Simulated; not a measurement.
**MgSiN2 (Pna2₁, No. 33)**

Level of theory: PBE0 (plane waves, PAW).

Numerical settings: plane-wave cutoff 460 eV, 4×4×4 k mesh, Fermi–Dirac smearing 0.01 eV, scalar-relativistic PAW data made under PBE.

Cell: measured lattice: a = 5.2708 Å, b = 6.4692 Å, c = 4.9840 Å, α = 90.00°, β = 90.00°, γ = 90.00°.

```json
{
 "band_gap": "6.25 eV (on the SCF k mesh) (indirect)",
 "smallest_direct_gap_on_the_k_points_sampled": "6.71 eV"
}
```

Note: cell and atoms aren't relaxed at this level (largest force component 0.15 eV/Å, pressure -1.3 GPa).
